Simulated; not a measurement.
The Cl1–F2 bond of ClF is stretched (multiplicity 1).


Frozen-core correlation.

Codes used: the program with Gaussian orbitals. Values without a source in brackets are computed.

Energies above the point at 1.641 Å (the B3LYP-D3(BJ) bond length), FIC-MRCISD+Q on CASSCF(14,8)/cc-pV(D+d)Z (kcal/mol): 16.79 at 1.477 Å; 2.38 at 1.805 Å; 42.96 at 6.564 Å.

### Question
Take the last value as the depth D of a Morse curve D(1 − e^(−a(R − R₀)))², fit a and R₀ to the two near points, and test it at 2.215 and 2.872 Å.

### Answer

With D = 43.0, both near points (counted from the curve's value at 1.641 Å) are met by a = 2.40 Å⁻¹ and R₀ = 1.681 Å, so k = 2Da² = 494 kcal/(mol Å²). The curve then gives 21.9 and 37.7 kcal/mol; the level itself gives 25.4 and 40.9, so Morse is off by -3.4 and -3.2.
